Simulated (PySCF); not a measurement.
# Solver options tried on PN

Do solver options change the result for PN, or only the number of cycles?

The runs use PySCF 2.14.0; each script names its method and basis.

## (1) The system as given

PN: 2 atoms, charge 0, spin multiplicity 1.

Bond lengths: P1–N2 1.548 Å.

## (2) The run that the others are compared with

input.py reads:

```python
from pyscf import gto, scf

mol = gto.M(
    atom='P 0 0 0; N 0 0 1.548',
    basis='jorge-dzp',
    charge=0,
    spin=0,
    verbose=4,
)
mf = scf.RHF(mol)
mf.kernel()
mf.analyze()
print('orbital energies (hartree):', mf.mo_energy[..., max(0, mol.nelec[1]-3):mol.nelec[0]+3].round(4))
```

Command:

```bash
$ OMP_NUM_THREADS=1 python input.py
```

Its log is not repeated here.

In short: E(SCF) = -395.137361 Eh, 9 cycles, μ = 3.10 D.

The bond length is a typed value, not an optimised one.

## (3) Damping 0.8

Run 1 changes damping: none → 0.8.

Changes to input.py since step 2:

```diff
@@ -10,2 +10,4 @@
 mf = scf.RHF(mol)
+mf.damp = 0.8
+mf.diis_start_cycle = 8
 mf.kernel()
```

Command:

```bash
$ OMP_NUM_THREADS=1 python input.py
```

What it wrote:

```text
PySCF version 2.14.0

[INPUT] verbose = 4
[INPUT] num. atoms = 2
[INPUT] num. electrons = 22
[INPUT] charge = 0
[INPUT] spin (= nelec alpha-beta = 2S) = 0
[INPUT] symmetry False subgroup None
[INPUT] Mole.unit = angstrom
[INPUT] Symbol           X                Y                Z      unit          X                Y                Z       unit  Magmom
[INPUT]  1 P      0.000000000000   0.000000000000   0.000000000000 AA    0.000000000000   0.000000000000   0.000000000000 Bohr   0.0
[INPUT]  2 N      0.000000000000   0.000000000000   1.548000000000 AA    0.000000000000   0.000000000000   2.925296040827 Bohr   0.0

nuclear repulsion = 35.8938030662791
number of shells = 19
number of NR pGTOs = 73
number of NR cGTOs = 39
basis = jorge-dzp
ecp = {}

******** <class 'pyscf.scf.hf.RHF'> ********
method = RHF
initial guess = minao
damping factor = 0.8
level_shift factor = 0
DIIS = <class 'pyscf.scf.diis.CDIIS'>
diis_start_cycle = 8
diis_space = 8
diis_damp = 0
SCF conv_tol = 1e-09
SCF conv_tol_grad = None
SCF max_cycles = 50
direct_scf = True
direct_scf_tol = 1e-13
Set gradient conv threshold to 3.16228e-05
Initial guess from minao.
init E= -394.922178498592
  HOMO = -0.315373776638764  LUMO = -0.0445004855535257  gap/eV = 7.37084
cycle= 1 E= -395.100842109845  delta_E= -0.179  |g|= 0.331  |ddm|= 1.75
  HOMO = -0.341106561544882  LUMO = -0.0278381308644385  gap/eV = 8.52447
cycle= 2 E= -395.12415605155  delta_E= -0.0233  |g|= 0.184  |ddm|= 0.153
  HOMO = -0.366265767684558  LUMO = -0.0150915858939233  gap/eV = 9.55594
cycle= 3 E= -395.130002931095  delta_E= -0.00585  |g|= 0.131  |ddm|= 0.0735
  HOMO = -0.388038269196203  LUMO = -0.00483199934237394  gap/eV = 10.42757
cycle= 4 E= -395.132526329409  delta_E= -0.00252  |g|= 0.103  |ddm|= 0.0461
  HOMO = -0.398114639046104  LUMO = 0.00364573416233981  gap/eV = 10.93246
cycle= 5 E= -395.133990842443  delta_E= -0.00146  |g|= 0.0839  |ddm|= 0.0338
  HOMO = -0.405811797436203  LUMO = 0.0107227870467276  gap/eV = 11.33448
cycle= 6 E= -395.134945277648  delta_E= -0.000954  |g|= 0.0692  |ddm|= 0.0266
  HOMO = -0.411763098575709  LUMO = 0.0166474464129167  gap/eV = 11.65764
cycle= 7 E= -395.135598373614  delta_E= -0.000653  |g|= 0.0577  |ddm|= 0.0217
  HOMO = -0.434653079712614  LUMO = 0.0412517491378991  gap/eV = 12.95003
cycle= 8 E= -395.137104855496  delta_E= -0.00151  |g|= 0.0188  |ddm|= 0.0872
  HOMO = -0.430318900885134  LUMO = 0.0459316789271539  gap/eV = 12.95944
cycle= 9 E= -395.137304353702  delta_E= -0.000199  |g|= 0.00775  |ddm|= 0.0314
  HOMO = -0.43056914338178  LUMO = 0.0457603612829058  gap/eV = 12.96159
cycle= 10 E= -395.137348818501  delta_E= -4.45e-05  |g|= 0.00545  |ddm|= 0.0156
  HOMO = -0.430913450248555  LUMO = 0.0457431399945449  gap/eV = 12.97049
cycle= 11 E= -395.137358383611  delta_E= -9.57e-06  |g|= 0.00183  |ddm|= 0.00732
  HOMO = -0.430478712423505  LUMO = 0.0460074688134764  gap/eV = 12.96585
cycle= 12 E= -395.137360672099  delta_E= -2.29e-06  |g|= 0.000965  |ddm|= 0.00315
  HOMO = -0.430537709739794  LUMO = 0.045956165566617  gap/eV = 12.96606
cycle= 13 E= -395.137361216831  delta_E= -5.45e-07  |g|= 6.11e-05  |ddm|= 0.00253
  HOMO = -0.430545379220561  LUMO = 0.0459461808787515  gap/eV = 12.96600
cycle= 14 E= -395.137361220051  delta_E= -3.22e-09  |g|= 1.84e-05  |ddm|= 0.0002
  HOMO = -0.430544137218888  LUMO = 0.0459467503348915  gap/eV = 12.96598
cycle= 15 E= -395.13736122019  delta_E= -1.39e-10  |g|= 8.73e-07  |ddm|= 4.97e-05
  HOMO = -0.430544444584756  LUMO = 0.0459465376303651  gap/eV = 12.96598
Extra cycle  E= -395.13736122019  delta_E=    0  |g|= 5.66e-07  |ddm|= 2.06e-06
converged SCF energy = -395.13736122019
**** SCF Summaries ****
Total Energy =                        -395.137361220190257
Nuclear Repulsion Energy =              35.893803066279077
One-electron Energy =                 -616.790773179162670
Two-electron Energy =                  185.759608892693336
Two-electron Coulomb Energy =          214.838863760919423
DFT Exchange-Correlation Energy =      -29.079254868226087
HOMO-LUMO gap [eV] =                    12.965980052104621
**** MO energy ****
MO #1   energy= -79.9979142588825  occ= 2
MO #2   energy= -15.6346339777953  occ= 2
MO #3   energy= -7.54844679439572  occ= 2
MO #4   energy= -5.43982154232624  occ= 2
MO #5   energy= -5.43881273833305  occ= 2
MO #6   energy= -5.43881273833289  occ= 2
MO #7   energy= -1.12187886502888  occ= 2
MO #8   energy= -0.672317177312351 occ= 2
MO #9   energy= -0.482051140277623 occ= 2
MO #10  energy= -0.430544444584895 occ= 2
MO #11  energy= -0.430544444584756 occ= 2
MO #12  energy= 0.0459465376303651 occ= 0
MO #13  energy= 0.0459465376304601 occ= 0
MO #14  energy= 0.200383400804313  occ= 0
MO #15  energy= 0.433886317341077  occ= 0
MO #16  energy= 0.530201688159964  occ= 0
MO #17  energy= 0.530201688160033  occ= 0
MO #18  energy= 0.612022174510739  occ= 0
MO #19  energy= 0.646146887563758  occ= 0
MO #20  energy= 0.646146887563777  occ= 0
MO #21  energy= 0.665265077440252  occ= 0
MO #22  energy= 0.757744745115596  occ= 0
MO #23  energy= 0.757744745115662  occ= 0
MO #24  energy= 0.80971550871508   occ= 0
MO #25  energy= 0.809715508715151  occ= 0
MO #26  energy= 1.27511856507027   occ= 0
MO #27  energy= 1.40227140453734   occ= 0
MO #28  energy= 2.25406917492074   occ= 0
MO #29  energy= 2.25406917492078   occ= 0
MO #30  energy= 2.44639020744325   occ= 0
MO #31  energy= 2.44639020744341   occ= 0
MO #32  energy= 2.79266173226699   occ= 0
MO #33  energy= 3.30955460879404   occ= 0
MO #34  energy= 3.30955460879406   occ= 0
MO #35  energy= 3.4944066619969    occ= 0
MO #36  energy= 20.4471670656534   occ= 0
MO #37  energy= 26.3603932656747   occ= 0
MO #38  energy= 128.035657989011   occ= 0
MO #39  energy= 652.6059786584     occ= 0
 ** Mulliken pop on meta-lowdin orthogonal AOs  **
 ** Mulliken pop  **
pop of  0 P 1s            1.99992
pop of  0 P 2s            1.99647
pop of  0 P 3s            1.75234
pop of  0 P 4s            0.01342
pop of  0 P 5s            0.00200
pop of  0 P 6s            0.00165
pop of  0 P 7s            0.00009
pop of  0 P 2px           1.99995
pop of  0 P 2py           1.99995
pop of  0 P 2pz           1.99999
pop of  0 P 3px           0.90848
pop of  0 P 3py           0.90848
pop of  0 P 3pz           0.95193
pop of  0 P 4px           0.00018
pop of  0 P 4py           0.00018
pop of  0 P 4pz           0.01480
pop of  0 P 5px           0.00001
pop of  0 P 5py           0.00001
pop of  0 P 5pz           0.00382
pop of  0 P 3dxy          0.00000
pop of  0 P 3dyz          0.01729
pop of  0 P 3dz^2         0.00813
pop of  0 P 3dxz          0.01729
pop of  0 P 3dx2-y2       0.00000
pop of  1 N 1s            1.99999
pop of  1 N 2s            1.70954
pop of  1 N 3s            0.00451
pop of  1 N 4s            0.00023
pop of  1 N 2px           1.06533
pop of  1 N 2py           1.06533
pop of  1 N 2pz           1.53184
pop of  1 N 3px           0.00488
pop of  1 N 3py           0.00488
pop of  1 N 3pz           0.00150
pop of  1 N 3dxy          0.00000
pop of  1 N 3dyz          0.00388
pop of  1 N 3dz^2         0.00783
pop of  1 N 3dxz          0.00388
pop of  1 N 3dx2-y2       0.00000
 ** Mulliken atomic charges  **
charge of    0P =      0.40361
charge of    1N =     -0.40361
Dipole moment(X, Y, Z, Debye): -0.00000,  0.00000, -3.09779
orbital energies (hartree): [-0.4821 -0.4305 -0.4305  0.0459  0.0459  0.2004]
```

Run time: 0.79 s. Hardware: 1 thread of Arm Neoverse V2, shared host.

Result: E(SCF) = -395.137361 Eh (no change), 15 cycles, μ = 3.10 D.

The script also starts DIIS later, which adds to the count of cycles.

## (4) DIIS space 20

Run 2 changes DIIS space: default → 20.

Changes to input.py since step 2:

```diff
@@ -10,2 +10,3 @@
 mf = scf.RHF(mol)
+mf.diis_space = 20
 mf.kernel()
```

Command:

```bash
$ OMP_NUM_THREADS=1 python input.py
```

What it wrote:

```text
[... 23 set-up lines left out, the same as in an earlier log ...]
damping factor = 0
[... 2 set-up lines left out, the same as in an earlier log ...]
diis_start_cycle = 1
diis_space = 20
[... 8 set-up lines left out, the same as in an earlier log ...]
init E= -394.922178498592
  HOMO = -0.315373776638764  LUMO = -0.0445004855535257  gap/eV = 7.37084
cycle= 1 E= -395.100842109845  delta_E= -0.179  |g|= 0.331  |ddm|= 1.75
  HOMO = -0.417074364915885  LUMO = 0.0368009276180385  gap/eV = 12.35058
cycle= 2 E= -395.09992451305  delta_E= 0.000918  |g|= 0.386  |ddm|= 0.603
  HOMO = -0.441586565749508  LUMO = 0.0330301358902114  gap/eV = 12.91498
cycle= 3 E= -395.136412484043  delta_E= -0.0365  |g|= 0.04  |ddm|= 0.302
  HOMO = -0.428125054022163  LUMO = 0.0469501467554572  gap/eV = 12.92745
cycle= 4 E= -395.137183871999  delta_E= -0.000771  |g|= 0.0168  |ddm|= 0.0587
  HOMO = -0.430642849467393  LUMO = 0.0461375643116583  gap/eV = 12.97386
cycle= 5 E= -395.137340049345  delta_E= -0.000156  |g|= 0.00467  |ddm|= 0.0298
  HOMO = -0.430543617177685  LUMO = 0.0459221266724082  gap/eV = 12.96529
cycle= 6 E= -395.137358180269  delta_E= -1.81e-05  |g|= 0.00218  |ddm|= 0.011
  HOMO = -0.430526931388459  LUMO = 0.0459479017304564  gap/eV = 12.96554
cycle= 7 E= -395.137361122114  delta_E= -2.94e-06  |g|= 0.00039  |ddm|= 0.00533
  HOMO = -0.430545474870499  LUMO = 0.0459529257658795  gap/eV = 12.96618
cycle= 8 E= -395.137361219297  delta_E= -9.72e-08  |g|= 3.92e-05  |ddm|= 0.00112
  HOMO = -0.430543442160113  LUMO = 0.0459468882479559  gap/eV = 12.96596
cycle= 9 E= -395.137361220186  delta_E= -8.89e-10  |g|= 3.78e-06  |ddm|= 0.000133
  HOMO = -0.430544715130624  LUMO = 0.045946455994075  gap/eV = 12.96599
Extra cycle  E= -395.137361220188  delta_E= -2.27e-12  |g|= 3.13e-06  |ddm|= 8.61e-06
converged SCF energy = -395.137361220188
**** SCF Summaries ****
Total Energy =                        -395.137361220187870
Nuclear Repulsion Energy =              35.893803066279077
One-electron Energy =                 -616.790775268020070
Two-electron Energy =                  185.759610981553152
Two-electron Coulomb Energy =          214.838866501311600
DFT Exchange-Correlation Energy =      -29.079255519758448
HOMO-LUMO gap [eV] =                    12.965985192596058
**** MO energy ****
MO #1   energy= -79.9979137044579  occ= 2
MO #2   energy= -15.6346354010914  occ= 2
MO #3   energy= -7.54844642943628  occ= 2
MO #4   energy= -5.43982116620906  occ= 2
MO #5   energy= -5.43881234548346  occ= 2
MO #6   energy= -5.43881234548329  occ= 2
MO #7   energy= -1.121879218587    occ= 2
MO #8   energy= -0.672317278265766 occ= 2
MO #9   energy= -0.48205134337626  occ= 2
MO #10  energy= -0.430544715130665 occ= 2
MO #11  energy= -0.430544715130624 occ= 2
MO #12  energy= 0.045946455994075  occ= 0
MO #13  energy= 0.0459464559941018 occ= 0
MO #14  energy= 0.200383437336811  occ= 0
MO #15  energy= 0.433886435756406  occ= 0
MO #16  energy= 0.530201767640869  occ= 0
MO #17  energy= 0.530201767640959  occ= 0
MO #18  energy= 0.612022108393606  occ= 0
MO #19  energy= 0.64614702845597   occ= 0
MO #20  energy= 0.646147028455986  occ= 0
MO #21  energy= 0.665264924641593  occ= 0
MO #22  energy= 0.757744761289484  occ= 0
MO #23  energy= 0.757744761289558  occ= 0
MO #24  energy= 0.809715101609505  occ= 0
MO #25  energy= 0.809715101609567  occ= 0
MO #26  energy= 1.2751183406141    occ= 0
MO #27  energy= 1.40227102916981   occ= 0
MO #28  energy= 2.2540686207518    occ= 0
MO #29  energy= 2.25406862075184   occ= 0
MO #30  energy= 2.44638970956095   occ= 0
MO #31  energy= 2.44638970956096   occ= 0
MO #32  energy= 2.7926612124034    occ= 0
MO #33  energy= 3.30955485117784   occ= 0
MO #34  energy= 3.30955485117793   occ= 0
MO #35  energy= 3.49440688267612   occ= 0
MO #36  energy= 20.447167448352    occ= 0
MO #37  energy= 26.3603919551769   occ= 0
MO #38  energy= 128.035658497918   occ= 0
MO #39  energy= 652.605979240358   occ= 0
 ** Mulliken pop on meta-lowdin orthogonal AOs  **
 ** Mulliken pop  **
pop of  0 P 1s            1.99992
pop of  0 P 2s            1.99647
pop of  0 P 3s            1.75234
pop of  0 P 4s            0.01342
pop of  0 P 5s            0.00200
pop of  0 P 6s            0.00165
pop of  0 P 7s            0.00009
pop of  0 P 2px           1.99995
pop of  0 P 2py           1.99995
pop of  0 P 2pz           1.99999
pop of  0 P 3px           0.90848
pop of  0 P 3py           0.90848
pop of  0 P 3pz           0.95193
pop of  0 P 4px           0.00018
pop of  0 P 4py           0.00018
pop of  0 P 4pz           0.01480
pop of  0 P 5px           0.00001
pop of  0 P 5py           0.00001
pop of  0 P 5pz           0.00382
pop of  0 P 3dxy          0.00000
pop of  0 P 3dyz          0.01729
pop of  0 P 3dz^2         0.00813
pop of  0 P 3dxz          0.01729
pop of  0 P 3dx2-y2       0.00000
pop of  1 N 1s            1.99999
pop of  1 N 2s            1.70954
pop of  1 N 3s            0.00451
pop of  1 N 4s            0.00023
pop of  1 N 2px           1.06533
pop of  1 N 2py           1.06533
pop of  1 N 2pz           1.53184
pop of  1 N 3px           0.00488
pop of  1 N 3py           0.00488
pop of  1 N 3pz           0.00150
pop of  1 N 3dxy          0.00000
pop of  1 N 3dyz          0.00388
pop of  1 N 3dz^2         0.00783
pop of  1 N 3dxz          0.00388
pop of  1 N 3dx2-y2       0.00000
 ** Mulliken atomic charges  **
charge of    0P =      0.40362
charge of    1N =     -0.40362
Dipole moment(X, Y, Z, Debye):  0.00000,  0.00000, -3.09780
orbital energies (hartree): [-0.4821 -0.4305 -0.4305  0.0459  0.0459  0.2004]
```

Wall time 0.76 s (1 thread of Arm Neoverse V2, shared host).

Result: E(SCF) = -395.137361 Eh (no change), 9 cycles, μ = 3.10 D.

(Part 1 of 2 ends here.)
